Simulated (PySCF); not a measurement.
**One shape, several levels: SiH2Cl2 (SiCl2H2)**

We compute a comparison of 6 runs (r2SCAN/STO-3G, MP2/STO-3G, CCSDT(Q)/STO-3G, QCISD(T)/STO-3G, CISD/STO-3G, FCI/STO-3G) of SiH2Cl2 (SiCl2H2). 

Program for the calculation: PySCF 2.14.0.

13 further runs of the same task are left out: 3 that didn't finish, 10 set aside as unsound or not needed.

## (1) Starting point

SiH2Cl2: 5 atoms, total charge 0, spin state singlet. As SMILES, `[H][Si]([H])(Cl)Cl`. The Si1–Cl2 distance was set to 3.014 Å, away from the relaxed value. At this shape a bond of the SMILES string is far longer than usual.

Bond lengths: Si1–Cl3 2.010 Å, Si1–H4 1.455 Å, Si1–H5 1.455 Å. Angles: Cl3–Si1–H4 108.7°, Cl3–Si1–H5 108.7°, H4–Si1–H5 112.4°. A long bond or contact: Si1–Cl2 3.014 Å.

## (2) A single-point energy at r2SCAN/STO-3G (run 1)

run.py reads:

```python
from pyscf import gto, dft

molecule = gto.M(
    atom='''
Si    -0.223290     0.020078    -2.049869
Cl    -0.202031    -0.039590     3.645603
Cl     3.349181     0.047744    -3.337793
H     -1.483076     2.310048    -2.902003
H     -1.469111    -2.258705    -2.949946
''',
    max_memory=1860,
    basis='sto-3g',
    verbose=3,
    unit='bohr',
)

mf = dft.RKS(molecule, xc='r2scan')
mf.grids.level = 5
mf.conv_tol = 1e-10
mf.kernel()
if not mf.converged:
    mf = mf.newton().run(mf.mo_coeff, mf.mo_occ)

energy = mf.e_tot
print('E(%s) = %.9f' % ('R2SCAN', energy))
```

Launch:

```bash
$ OMP_NUM_THREADS=1 python run.py
```

Output:

```text
converged SCF energy = -1197.65739388972
E(R2SCAN) = -1197.657393890
```

Run time: 8.1 s. Hardware: 1 thread of Arm Neoverse V1, shared host; peak memory 0.24 GiB.

## (3) The energy at MP2/STO-3G (run 2)

calc.py reads:

```python
from pyscf import gto, scf, mp

mol = gto.M(
    atom=[
    ('Si', (-0.118160, 0.010625, -1.084744)),
    ('Cl', (-0.106910, -0.020950, 1.929170)),
    ('Cl', (1.772310, 0.025265, -1.766284)),
    ('H', (-0.784810, 1.222425, -1.535674)),
    ('H', (-0.777420, -1.195255, -1.561044)),
],
    verbose=4,
    spin=0,
    max_memory=1860,
    basis='sto-3g',
    charge=0,
)

mf = scf.RHF(mol)
mf.conv_tol = 1e-10
mf.kernel()
if not mf.converged:
    mf = mf.newton().run(mf.mo_coeff, mf.mo_occ)

pt = mp.MP2(mf, frozen=15).run()
energy = pt.e_tot
print('E = %.10f Eh' % energy)
```

Launch:

```bash
$ OMP_NUM_THREADS=1 python calc.py
```

Output:

```text
PySCF version 2.14.0

[INPUT] num. atoms = 5
[INPUT] num. electrons = 50
[INPUT] charge = 0
[INPUT] spin (= nelec alpha-beta = 2S) = 0
[INPUT] symmetry False subgroup None
[INPUT] Mole.unit = angstrom
[INPUT] Symbol           X                Y                Z      unit          X                Y                Z       unit  Magmom
[INPUT]  1 Si    -0.118160000000   0.010625000000  -1.084744000000 AA   -0.223290038879   0.020078340074  -2.049869075265 Bohr   0.0
[INPUT]  2 Cl    -0.106910000000  -0.020950000000   1.929170000000 AA   -0.202030619977  -0.039589762310   3.645602947727 Bohr   0.0
[INPUT]  3 Cl     1.772310000000   0.025265000000  -1.766284000000 AA    3.349180507828   0.047743930537  -3.337793018201 Bohr   0.0
[INPUT]  4 H     -0.784810000000   1.222425000000  -1.535674000000 AA   -1.483075959820   2.310048457821  -2.902003276615 Bohr   0.0
[INPUT]  5 H     -0.777420000000  -1.195255000000  -1.561044000000 AA   -1.469110883759  -2.258704599017  -2.949945628396 Bohr   0.0

nuclear repulsion = 162.902878090618
number of shells = 17
number of NR pGTOs = 87
number of NR cGTOs = 29
basis = sto-3g
ecp = {}

******** <class 'pyscf.scf.hf.RHF'> ********
method = RHF
initial guess = minao
damping factor = 0
level_shift factor = 0
DIIS = <class 'pyscf.scf.diis.CDIIS'>
diis_start_cycle = 1
diis_space = 8
diis_damp = 0
SCF conv_tol = 1e-10
SCF conv_tol_grad = None
SCF max_cycles = 50
direct_scf = True
direct_scf_tol = 1e-13
Set gradient conv threshold to 1e-05
Initial guess from minao.
init E= -1194.78948134672
  HOMO = -0.397442334900906  LUMO = -0.0564117522252345  gap/eV = 9.27991
cycle= 1 E= -1195.7739346986  delta_E= -0.984  |g|= 0.312  |ddm|= 2.29
  HOMO = -0.181619052586454  LUMO = -0.0211685373368116  gap/eV = 4.36608
cycle= 2 E= -1195.87384445659  delta_E= -0.0999  |g|= 0.119  |ddm|= 1.46
  HOMO = -0.278500361474123  LUMO = 0.0436029415251417  gap/eV = 8.76488
cycle= 3 E= -1195.88043818964  delta_E= -0.00659  |g|= 0.0188  |ddm|= 0.243
  HOMO = -0.297590156868438  LUMO = 0.0524337455464136  gap/eV = 9.52464
cycle= 4 E= -1195.88079499244  delta_E= -0.000357  |g|= 0.00285  |ddm|= 0.0728
  HOMO = -0.296152113621179  LUMO = 0.0495380448369177  gap/eV = 9.40671
cycle= 5 E= -1195.88080469114  delta_E= -9.7e-06  |g|= 0.00109  |ddm|= 0.0104
  HOMO = -0.295524676426959  LUMO = 0.0494876222788512  gap/eV = 9.38826
cycle= 6 E= -1195.88080610353  delta_E= -1.41e-06  |g|= 0.000167  |ddm|= 0.00443
  HOMO = -0.295585159230598  LUMO = 0.0495405845018703  gap/eV = 9.39135
cycle= 7 E= -1195.88080614215  delta_E= -3.86e-08  |g|= 2.57e-05  |ddm|= 0.000784
  HOMO = -0.295590386547535  LUMO = 0.0495351039195684  gap/eV = 9.39134
cycle= 8 E= -1195.88080614327  delta_E= -1.12e-09  |g|= 9.06e-06  |ddm|= 0.000132
  HOMO = -0.295590944768328  LUMO = 0.0495363733933406  gap/eV = 9.39139
cycle= 9 E= -1195.88080614354  delta_E= -2.74e-10  |g|= 4.05e-06  |ddm|= 7.72e-05
  HOMO = -0.295590406574372  LUMO = 0.0495359034516146  gap/eV = 9.39137
cycle= 10 E= -1195.88080614361  delta_E= -6.93e-11  |g|= 7.8e-07  |ddm|= 5.59e-05
  HOMO = -0.295590504802271  LUMO = 0.0495358807436271  gap/eV = 9.39137
Extra cycle  E= -1195.88080614362  delta_E= -9.09e-13  |g|= 4.55e-07  |ddm|= 3.19e-06
converged SCF energy = -1195.88080614362

******** <class 'pyscf.mp.mp2.RMP2'> ********
nocc = 10, nmo = 14
frozen orbitals 15
E(RMP2) = -1195.94445696853  E_corr = -0.0636508249138903
E(SCS-RMP2) = -1195.95366075727  E_corr = -0.0728546136535616
E_corr(same-spin) = -0.00406889566512313
E_corr(oppo-spin) = -0.0595819292487671
E = -1195.9444569685 Eh
```

Run time: 0.89 s. Hardware: 1 thread of Arm Neoverse V1, shared host; peak memory 0.12 GiB.

Runs 3 to 5 aren't shown in full; the table further down has their settings and results.

## (4) The energy at FCI/STO-3G (run 6)

input.py reads:

```python
from pyscf import gto, scf, mcscf
from pyscf import fci

molecule = gto.M(
    atom='''
Si      -0.118160       0.010625      -1.084744
Cl      -0.106910      -0.020950       1.929170
Cl       1.772310       0.025265      -1.766284
H       -0.784810       1.222425      -1.535674
H       -0.777420      -1.195255      -1.561044
''',
    basis='sto-3g',
    spin=0,
    charge=0,
    max_memory=1860,
    verbose=4,
)

mf = scf.RHF(molecule)
mf.conv_tol = 1e-10
mf.kernel()
if not mf.converged:
    mf = mf.newton().run(mf.mo_coeff, mf.mo_occ)

cas = mcscf.CASCI(mf, mf.mo_coeff.shape[-1] - 15, (molecule.nelec[0] - 15, molecule.nelec[1] - 15))  # full CI above the frozen core
cas.fcisolver = fci.direct_spin0.FCI(molecule)  # even spin states alone
cas.kernel()
print('<S^2> = %.4f' % cas.fcisolver.spin_square(cas.ci, cas.ncas, cas.nelecas)[0])
e_tot = cas.e_tot
print('E = %.10f Eh' % e_tot)
```

Launch:

```bash
$ OMP_NUM_THREADS=1 python input.py
```

Output:

```text
PySCF version 2.14.0

[INPUT] num. atoms = 5
[INPUT] num. electrons = 50
[INPUT] charge = 0
[INPUT] spin (= nelec alpha-beta = 2S) = 0
[INPUT] symmetry False subgroup None
[INPUT] Mole.unit = angstrom
[INPUT] Symbol           X                Y                Z      unit          X                Y                Z       unit  Magmom
[INPUT]  1 Si    -0.118160000000   0.010625000000  -1.084744000000 AA   -0.223290038879   0.020078340074  -2.049869075265 Bohr   0.0
[INPUT]  2 Cl    -0.106910000000  -0.020950000000   1.929170000000 AA   -0.202030619977  -0.039589762310   3.645602947727 Bohr   0.0
[INPUT]  3 Cl     1.772310000000   0.025265000000  -1.766284000000 AA    3.349180507828   0.047743930537  -3.337793018201 Bohr   0.0
[INPUT]  4 H     -0.784810000000   1.222425000000  -1.535674000000 AA   -1.483075959820   2.310048457821  -2.902003276615 Bohr   0.0
[INPUT]  5 H     -0.777420000000  -1.195255000000  -1.561044000000 AA   -1.469110883759  -2.258704599017  -2.949945628396 Bohr   0.0

nuclear repulsion = 162.902878090618
number of shells = 17
number of NR pGTOs = 87
number of NR cGTOs = 29
basis = sto-3g
ecp = {}

******** <class 'pyscf.scf.hf.RHF'> ********
method = RHF
initial guess = minao
damping factor = 0
level_shift factor = 0
DIIS = <class 'pyscf.scf.diis.CDIIS'>
diis_start_cycle = 1
diis_space = 8
diis_damp = 0
SCF conv_tol = 1e-10
SCF conv_tol_grad = None
SCF max_cycles = 50
direct_scf = True
direct_scf_tol = 1e-13
Set gradient conv threshold to 1e-05
[... 1 set-up line as earlier in the session ...]
init E= -1194.78948134672
  HOMO = -0.397442334900906  LUMO = -0.0564117522252345  gap/eV = 9.27991
cycle= 1 E= -1195.7739346986  delta_E= -0.984  |g|= 0.312  |ddm|= 2.29
  HOMO = -0.181619052586454  LUMO = -0.0211685373368116  gap/eV = 4.36608
cycle= 2 E= -1195.87384445659  delta_E= -0.0999  |g|= 0.119  |ddm|= 1.46
  HOMO = -0.278500361474123  LUMO = 0.0436029415251417  gap/eV = 8.76488
cycle= 3 E= -1195.88043818964  delta_E= -0.00659  |g|= 0.0188  |ddm|= 0.243
  HOMO = -0.297590156868438  LUMO = 0.0524337455464136  gap/eV = 9.52464
cycle= 4 E= -1195.88079499244  delta_E= -0.000357  |g|= 0.00285  |ddm|= 0.0728
  HOMO = -0.296152113621179  LUMO = 0.0495380448369177  gap/eV = 9.40671
cycle= 5 E= -1195.88080469114  delta_E= -9.7e-06  |g|= 0.00109  |ddm|= 0.0104
  HOMO = -0.295524676426959  LUMO = 0.0494876222788512  gap/eV = 9.38826
cycle= 6 E= -1195.88080610353  delta_E= -1.41e-06  |g|= 0.000167  |ddm|= 0.00443
  HOMO = -0.295585159230598  LUMO = 0.0495405845018703  gap/eV = 9.39135
cycle= 7 E= -1195.88080614215  delta_E= -3.86e-08  |g|= 2.57e-05  |ddm|= 0.000784
  HOMO = -0.295590386547535  LUMO = 0.0495351039195684  gap/eV = 9.39134
cycle= 8 E= -1195.88080614327  delta_E= -1.12e-09  |g|= 9.06e-06  |ddm|= 0.000132
  HOMO = -0.295590944768328  LUMO = 0.0495363733933406  gap/eV = 9.39139
cycle= 9 E= -1195.88080614354  delta_E= -2.74e-10  |g|= 4.05e-06  |ddm|= 7.72e-05
  HOMO = -0.295590406574372  LUMO = 0.0495359034516146  gap/eV = 9.39137
cycle= 10 E= -1195.88080614361  delta_E= -6.93e-11  |g|= 7.8e-07  |ddm|= 5.59e-05
  HOMO = -0.295590504802271  LUMO = 0.0495358807436271  gap/eV = 9.39137
Extra cycle  E= -1195.88080614362  delta_E= -9.09e-13  |g|= 4.55e-07  |ddm|= 3.19e-06
converged SCF energy = -1195.88080614362

******** <class 'pyscf.mcscf.casci.CASCI'> ********
CAS (10e+10e, 14o), ncore = 15, nvir = 0
natorb = False
canonicalization = True
sorting_mo_energy = False
******** <class 'pyscf.fci.direct_spin0.FCISolver'> ********
max. cycles = 100
conv_tol = 1e-10
davidson only = False
linear dependence = 1e-14
level shift = 0.001
max iter space = 12
nroots = 1
pspace_size = 400
spin = None
Density matrix diagonal elements [1.99774256 1.99856149 1.98061163 1.9742486  1.97841534 1.98919158
 1.99181808 1.99973969 1.99958963 1.77934985 0.237166   0.02145935
 0.02785433 0.02425186]
CASCI converged
CASCI E = -1195.97849116620  E(CI) = -60.1332782841130  S^2 = 0.0000000
<S^2> = 0.0000
E = -1195.9784911662 Eh
```

It took 26 s on 1 thread of Arm Neoverse V1, shared host; peak memory 0.34 GiB.

## (5) Overview of the runs

```
run            level  integration grid  frozen core orbitals   energy (Eh)  dipole moment (D) of the reference  HOMO energy (eV)  LUMO energy (eV)  wall time
  1    r2SCAN/STO-3G                 5                     –  -1197.657394                                4.47             -4.05             -2.55      8.1 s
  2       MP2/STO-3G                 –                    15  -1195.944457                                5.52             -8.04              1.35     0.89 s
  3  CCSDT(Q)/STO-3G                 –                    15  -1195.978474                                5.52             -8.04              1.35      4.5 s
  4  QCISD(T)/STO-3G                 –                    15  -1195.978197                                5.52             -8.04              1.35     0.85 s
  5      CISD/STO-3G                 –                    15  -1195.969725                                5.52             -8.04              1.35     0.79 s
  6       FCI/STO-3G                 –                    15  -1195.978491                                5.52             -8.04              1.35       26 s
```

## (6) Summary of results

| quantity | value |
| --- | --- |
| run 6: total energy | -1195.97849 Eh |
| run 6: dipole moment (Hartree–Fock density) | 5.52 D |
| run 6: HOMO energy (Hartree–Fock orbitals) | -8.04 eV |
| run 6: LUMO energy (Hartree–Fock orbitals) | 1.35 eV |
| run 6: HOMO–LUMO gap (Hartree–Fock orbitals) | 9.39 eV |
| run 6: correlation energy (15 core orbitals frozen) | -97.7 mEh |

What this shows: Against full CI in this basis: MP2 +34.0 mEh; CCSDT(Q) +0.0 mEh; QCISD(T) +0.3 mEh; CISD +8.8 mEh. In run 4 the T1 diagnostic is large, so a single reference may not serve. In runs 1, 2, 3, 4, 5, 6 the basis is minimal, so the values are rough. All runs together took 41 s, the longest 26 s.
